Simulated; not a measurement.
Job for the program: R-B3LYP/def2-TZVPPD on H2S (SMILES S). Files ending in .json are basis or fitting sets from the Basis Set Exchange.

Input:
```yaml
crystal:
  periodic: [false, false, false]
  atoms:
    - {symbol: S, position_ang: [-0.53155275, -0.17018157, -0.04665556]}
    - {symbol: H, position_ang: [0.13573610, 0.98160321, -0.22418310]}
    - {symbol: H, position_ang: [0.51172388, -0.91038140, -0.45542563]}
basis:
  gaussian:
    orbitals: def2-TZVPPD.json
hamiltonian:
  xc: {name: B3LYP}
scf: {lower_state_search: off}
```

The head of its log:

```
WARN dft: RAYON_NUM_THREADS=1 ignored (pool sized by the plan → 1); use --threads N
Functional definition: B3LYP
these checks for a lower state are left out or cut short: stability, starts, cluster_reference, orbital_swaps, neighbouring_geometries, increment
integrals: 0.01 GiB planned
462 factors; their error is unknown
mean field: 0.17 GiB planned
mean field evaluation 1: about -10868.4318 eV, gradient 1.4e1 eV
mean field evaluation 2: about -10868.5307 eV, gradient 1.4e1 eV
```

Problem. Give the final energy of this run.

Solution. -399.4280 hartree.
